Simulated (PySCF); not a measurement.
Y-Sn(OCH3)3: computed trends

13 gas-phase species were relaxed and their properties computed with CAM-B3LYP-D3(BJ)/def2-SVP // PBE0-D3(BJ)/def2-SVP (PySCF). The level after // gave the geometry. Delta-SCF ions had no search for a lower state. Excitations are Tamm–Dancoff values on a coarser integration grid. The basis has no diffuse functions, so Rydberg states are missing or too high.

Orbital energies are measured against the vacuum level. The ionisation energy is E(N − 1) − E(N) at the parent's geometry. Excitations are measured from the ground state at its geometry. In the def2 sets, heavy atoms carry core potentials.

A: `C[O][Sn]([O]C)[O]C` (16 atoms, charge 0, multiplicity 2)
B: `C[O][Sn]([CH3])([O]C)[O]C` (20 atoms, charge 0, multiplicity 1)
C: `C[CH2][Sn]([O]C)([O]C)[O]C` (23 atoms, charge 0, multiplicity 1)
D: `C[O][Sn]([O]C)([O]C)[CH](C)C` (26 atoms, charge 0, multiplicity 1)
E: `CCC[CH2][Sn]([O]C)([O]C)[O]C` (29 atoms, charge 0, multiplicity 1)
F: `C[O][Sn]([O]C)([O]C)[C](C)(C)C` (29 atoms, charge 0, multiplicity 1)
G: `C=[CH][Sn]([O]C)([O]C)[O]C` (21 atoms, charge 0, multiplicity 1)
H: `C=C[CH2][Sn]([O]C)([O]C)[O]C` (24 atoms, charge 0, multiplicity 1)
I: `C[O][Sn]([CH2]c1ccccc1)([O]C)[O]C` (30 atoms, charge 0, multiplicity 1)
J: `C[O][Sn]([O]C)([O]C)[C](F)(F)F` (20 atoms, charge 0, multiplicity 1)
K: `C[O][Sn]([CH2]C(F)(F)F)([O]C)[O]C` (23 atoms, charge 0, multiplicity 1)
L: `C[O][Sn]([O]C)([O]C)[CH]1CCCC1` (30 atoms, charge 0, multiplicity 1)
M: `C=CC[CH2][Sn]([O]C)([O]C)[O]C` (27 atoms, charge 0, multiplicity 1)

```tsv
species	HOMO (eV)	LUMO (eV)	HOMO–LUMO gap (eV)	vertical ionisation energy (Delta-SCF) (eV)	S1 excitation (TDA) (eV)	T1 excitation (TDA) (eV)
A	–	–	–	–	–	–
B	-8.77	0.58	9.35	9.50	5.83	5.28
C	-8.71	0.58	9.29	9.40	5.83	5.18
D	-8.64	0.55	9.19	9.28	5.78	5.06
E	-8.69	0.60	9.29	9.35	5.83	5.19
F	-8.52	0.52	9.04	9.11	5.74	4.92
G	-8.81	0.41	9.22	9.51	5.75	4.30
H	-8.31	0.20	8.51	8.96	5.58	4.01
I	-8.07	0.14	8.21	8.62	5.36	3.93
J	-9.31	-0.24	9.07	–	5.46	4.84
K	-9.10	0.18	9.28	9.80	5.66	5.14
L	-8.66	0.51	9.16	9.24	5.72	5.01
M	-8.75	0.60	9.35	9.39	5.83	4.34
```

The HOMO runs from -9.31 eV (J) to -8.07 eV (I), a spread of 1.24 eV. The LUMO runs from -0.24 eV (J) to 0.60 eV (E), a spread of 0.84 eV. The HOMO–LUMO gap runs from 8.21 eV (I) to 9.35 eV (B), a spread of 1.14 eV. The vertical ionisation energy (Delta-SCF) runs from 8.62 eV (I) to 9.80 eV (K), a spread of 1.18 eV. The S1 excitation (TDA) runs from 5.36 eV (I) to 5.83 eV (E), a spread of 0.47 eV. The vertical ionisation energy (Delta-SCF) plus ε(HOMO) averages 0.65 eV, a measure of how far orbital energies of this functional are from removal energies.

PBE-D3(BJ)/def2-SVP // PBE0-D3(BJ)/def2-SVP (PySCF) minus the first level at the same geometries, species by species (eV):

```tsv
species	HOMO–LUMO gap	S1 excitation (TDA)
A	–	–
B	-5.11	-1.43
C	-5.07	-1.46
D	-5.03	-1.47
E	-5.07	-1.46
F	-4.94	-1.48
G	-5.22	-1.73
H	-4.66	-1.51
I	-4.40	-1.42
J	-5.10	-1.36
K	-5.15	-1.39
L	-5.03	-1.47
M	-5.10	-1.46
```

The mean shift of the HOMO–LUMO gap is -4.99 eV. The mean shift of the S1 excitation (TDA) is -1.47 eV.

Derived quantity: electronic energy of homolysis of the metal–ligand bond (relaxed doublet parts, no counterpoise, zero-point or spin–orbit term), in kcal/mol. Level 1: CAM-B3LYP-D3(BJ)/def2-SVP // PBE0-D3(BJ)/def2-SVP (PySCF). Level 2: PBE0-D3(BJ)/def2-SVP (PySCF). Level 3: PBE-D3(BJ)/def2-SVP // PBE0-D3(BJ)/def2-SVP (PySCF).

| case | level 1 | level 2 | level 3 |
|---|---|---|---|
| allyl | 48.6 | 48.2 | 42.9 |
| benzyl | 55.2 | 54.8 | 48.3 |
| tert-butyl | 57.4 | 56.7 | 51.1 |
| trifluoromethyl | 57.6 | 55.6 | 51.6 |
| cyclopentyl | 59.5 | 58.7 | 53.2 |
| isopropyl | 60.0 | 59.3 | 53.7 |
| ethyl | 63.6 | 62.9 | 57.5 |
| n-butyl | 64.5 | 63.8 | 58.3 |
| but-3-enyl | 66.6 | 65.8 | 60.5 |
| 2,2,2-trifluoroethyl | 68.3 | 66.8 | 61.5 |
| methyl | 68.4 | 67.7 | 62.7 |
| vinyl | 73.9 | 72.7 | 66.7 |

At level 1 the values run from 48.6 to 73.9 kcal/mol. Level 2 differs from level 1 by 0.9 kcal/mol on average, and the order of the cases changes. In def2-SVP the basis set superposition error makes bonds too strong.

Limits: lone species in the gas phase, one start for each with no search for lower structures at the DFT level, no frequency check at the DFT level, no zero-point, thermal or spin–orbit terms unless named.

Codes: PySCF.
